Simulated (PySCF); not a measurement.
# Structure revision by computed shifts

A compound C4H9NO gives the data below (simulated from a calculation) and was assigned the structure `CCC(=O)NC`.

¹³C{¹H} NMR (computed): δ 177.4 (C), 38.0 (CH), 21.9 (CH3, 2C).

¹H NMR (300 MHz, computed): δ 4.70 (br, 1H), 4.46 (br, 1H), 1.98 (sept, 1H), 1.17 (d, 6H).

Computational details: shielding tensors at PBE0/pcSseg-1 (GIAO), structure optimised with GFN2-xTB, in PySCF 2.14 (rapidly exchanging positions averaged, gas phase, one computed conformer, relativity neglected).

Shifts are taken against calculated references (same method and geometry level): ¹H (31.72 ppm) and ¹³C (186.93 ppm) against TMS.

(1) Compare with the shifts computed for the proposed structure, pairing carbons in order of shift.

(2) Which isomer fits?

Answers

(1) Numbering as in the mapped SMILES `[CH3:1][CH2:2][C:3](=[O:4])[NH:5][CH3:6]`. Hydrogens are named by the atom that carries them.

| atom | computed for proposal | given list | difference |
| --- | --- | --- | --- |
| C3 | 172.2 | 177.4 | -5.2 |
| C2 | 30.7 | 38.0 | -7.3 |
| C6 | 26.2 | 21.9 | +4.3 |
| C1 | 10.4 | 21.9 | -11.5 |

The rms difference is 7.6 ppm and the largest -11.5 ppm at C1 (methyl carbon). The proposal also would give 4 carbon signals, not 3. The carbon types in order of shift don't match either: C, CH2, CH3, CH3 for the proposal against C, CH, CH3, CH3 in the data. The proposal doesn't fit.

(2) SMILES CC(C)C(N)=O.

1. Carbon types of the structure: 1 × C, 1 × CH, 2 × CH3, leaving 2 H on heteroatoms.
2. δC 177.4: amide carbonyl carbon; lone-pair donation from the attached heteroatom keeps it upfield of a ketone carbonyl.
3. δC 38.0: sp3 CH α to a carbonyl; the adjacent C=O deshields it moderately.
4. δC 21.9: methyl carbon; saturated and bonded to C and H only.
5. δH 1.98: hydrogen on an sp3 CH α to a carbonyl; α to C=O.

The shifts were computed for this structure.

OH and NH positions are those of a molecule without intermolecular hydrogen bonds; in solution they move with solvent, concentration and temperature, and exchange usually removes their couplings. The two substituents on the amide-type nitrogen aren't averaged: C–N rotation is slow on the NMR time scale. Shifts are as computed. Against solution values, carbons near 30 ppm lie about +3 ppm off and those near 130 ppm about +5 ppm. Of 1211 compounds with measured shifts, 218 miss one by over three times the rms of a fit or turn the order of signals round; such compounds aren't used in these exercises. The C=O carbon of an acid or of an amide with N–H lies up to 10 ppm further downfield in solution, through hydrogen bonding that the calculation lacks. Multiplicities follow the n + 1 count of equivalent neighbours, as no J values were calculated; m marks all less simple cases, F and P coupling included.

Cost: of two timed runs behind this (PBE0/pcSseg-1 NMR shielding; inputs of 15 atoms), the shorter took 11 s of wall time and the longer 17 s, on one thread (processor not recorded).
